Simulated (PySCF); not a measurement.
A GIAO shielding run with PySCF 2.14 (density fitting, non-relativistic, gas phase) on SMILES [N+](CCC)(=O)[O-], C₃H₇NO₂:

```
$ OMP_NUM_THREADS=1 python probes_run.py task.json out

{"job": {"kind": "nmr", "xc": "KT3", "basis": "pcSseg-1", "pop": false}, "charge": 0, "multiplicity": 1}
C     -1.392705     0.283732     0.560593
C     -0.421603    -0.790801     0.099060
C      0.691813    -0.267158    -0.779513
N      1.597939     0.688079    -0.056261
O      1.792097     0.491221     1.120868
O      2.098052     1.567601    -0.715434
H     -2.211458    -0.154137     1.149626
H     -1.841774     0.816774    -0.292548
H     -0.887968     1.024804     1.198781
H     -0.951667    -1.564176    -0.481052
H      0.028775    -1.297856     0.965591
H      0.336044     0.283268    -1.659903
H      1.359642    -1.073278    -1.120137
```

Hardware: 1 thread of an Arm Neoverse V1, shared host.

Q: How large is the calculation?

A: 48 electrons, 137 basis functions and 705 auxiliary functions.

Q: How long does it take, and how much memory does it need?

A: 17 s of wall time, with 16 SCF cycles; peak memory 0.7 GiB. Times on a shared host scatter by some tens of per cent.

Q: And these other runs on the same molecule and hardware: GIAO shielding at B3LYP/pcSseg-1; GIAO shielding at B97-D/pcSseg-1; GIAO shielding at KT2/pcSseg-1; GIAO shielding at PBE0/pcSseg-1; GIAO shielding at mPW1PW91/pcSseg-1?

A: B3LYP/pcSseg-1: 137 functions, 9.6 s; B97-D/pcSseg-1: 137 functions, 17 s; KT2/pcSseg-1: 137 functions, 17 s; PBE0/pcSseg-1: 137 functions, 9.4 s; mPW1PW91/pcSseg-1: 137 functions, 9.7 s.
